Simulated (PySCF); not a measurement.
An unknown gives this computed stick spectrum. Method used: PySCF, TDDFT PBE0/def2-SVPD, vertical, gas phase, core orbitals frozen in the response. Geometries: PBE0-D3(BJ)/def2-SVP, one conformer each.

```csv
state,E (eV),f
S1,6.01,0.0001
S2,6.44,0.0011
S3,6.70,0.0009
S4,7.59,0.0097
S5,7.81,0.077
S6,8.18,0.195
S7,8.53,0.0098
S8,8.65,0.709
S9,8.89,0.074
S10,8.90,0.0011
```

Task: Which candidate is it? All have the formula C4H4F2.
A. `FC1(F)C=CC1`
B. `FCC#CCF`
C. `C#CC(C)(F)F`

Result: B. Its S1, at 6.01 eV, is the lowest among the candidates; the nearest of the others has S1 at 6.48 eV. S1 is HOMO→LUMO (92%). Löwdin shares by element: HOMO carbon 86%; LUMO carbon 73% (atoms not listed hold the other 27%). At the same level the other candidates give, for their lowest levels:
- `C#CC(C)(F)F`: 6.48 eV (f 0.000); 6.81 eV (f 0.000); 6.85 eV (f 0.001); 8.26 eV (f 0.064); 8.34 eV (f 0.049); T1 5.16 eV; HOMO -8.73, LUMO 0.02 eV
- `FC1(F)C=CC1`: 6.96 eV (f 0.000); 7.10 eV (f 0.168); 7.87 eV (f 0.000); 7.88 eV (f 0.010); 8.32 eV (f 0.000); T1 4.22 eV; HOMO -8.21, LUMO -0.62 eV
Triplets come from the Tamm–Dancoff approximation.

Cost: 3 timed runs behind this (TDDFT PBE0/def2-SVPD; inputs of 10 atoms) took 83 s to 2 min of wall time each, on one thread of Arm Neoverse N1 or Intel Xeon at 2.5 GHz. The hosts were shared, so the times are rough.
